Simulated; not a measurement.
System: rock-salt BaSe. Method: HSE06-D3(BJ) (plane waves, PAW).

Settings: plane-wave cutoff 460 eV, 8×8×8 k mesh, Fermi–Dirac smearing 0.01 eV, scalar-relativistic PAW data made under PBE.

Pressure at four volumes; x = ln(V/34.610 Å³). One pressure is withheld.

```tsv
V (Å³/atom)	x	P (GPa)
32.879	-0.0513	?
33.745	-0.0253	1.21
34.610	0.0000	0.05
36.340	0.0488	-1.84
```

Q: Pass a parabola P(x) through the three rows shown, estimate the bulk modulus and its pressure derivative near zero pressure, and predict the withheld pressure.

A: Slopes between the rows: (0.05 − (1.21))/(0.0000 − (-0.0253)) = -45.85 and (-1.84 − (0.05))/(0.0488 − (0.0000)) = -38.73 GPa. Their difference over the span 0.0741 is c = 7.12/0.0741 = 96.1 GPa, so P(x) = 1.21 + (-45.85)(x − (-0.0253)) + 96.1 (x − (-0.0253))(x − (0.0000)). At the middle row B = −dP/dx = −[-45.85 + 96.1 × 0.0253] = 43.4 GPa, and B′ = dB/dP = 2c/B = 4.4. At x = -0.0513 the parabola gives 2.53 GPa; the run gives 2.54 GPa. The Birch–Murnaghan fit to the energies at all volumes has B0 = 43.0 GPa and B′ = 4.5.

Spin–orbit coupling is not included.
